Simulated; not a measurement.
Input file for the program: U-wB97X-V/cc-pV(T+d)Z on CH4S (SMILES CS), a point of a bond scan (R = 1.641 Å). Files ending in .json are basis or fitting sets from the Basis Set Exchange.

Input:
```yaml
crystal:
  periodic: [false, false, false]
  atoms:
    - {symbol: C, position_ang: [-1.06958226, -0.43495700, 0.07830718]}
    - {symbol: S, position_ang: [0.41962606, 0.24339375, -0.04109444]}
    - {symbol: H, position_ang: [-1.21399815, -0.90357290, 1.04944709]}
    - {symbol: H, position_ang: [-1.78307393, 0.38050653, -0.02709364]}
    - {symbol: H, position_ang: [-1.24092581, -1.15563918, -0.71845383]}
    - {symbol: H, position_ang: [1.12852545, -0.88718177, 0.10930481]}
basis:
  gaussian:
    orbitals: cc-pV_T+d_Z.json
hamiltonian:
  xc: {name: wB97X-V}
magnetization: {spin_polarized: true, initial_magnetization: 0}
```

Output:

```
WARN dft: RAYON_NUM_THREADS=2 ignored (pool sized by the plan → 2); use --threads N
Functional definition: wB97X-V
integrals: 0.05 GiB planned
705 factors; their error is unknown
integrals: 0.08 GiB planned
167 factors; integrals over basis functions are off by at most 1.0e-5 eV
mean field: 0.64 GiB planned
mean field evaluation 1: about -11934.6619 eV, gradient 1.8e1 eV
mean field evaluation 2: about -11935.4659 eV, gradient 1.2e1 eV
mean field evaluation 4: about -11936.1455 eV, gradient 3.3e-1 eV
mean field evaluation 8: about -11936.1478 eV, gradient 1.0e-2 eV
mean field -11936.14779258 eV, -438.6453407658 hartree, gradient 1.9e-5 eV, S^2 0.000000; 0 other end points of the search recorded, 0 dependent functions left out
reference -11936.14779115 eV, -438.6453407130 hartree; 13, 13 occupied and 112, 112 virtual orbitals, 705 factors
Total energy: -11936.14779115 eV, -438.6453407130 hartree
```

The run converged.

Cost: around 6 core-seconds (rough).
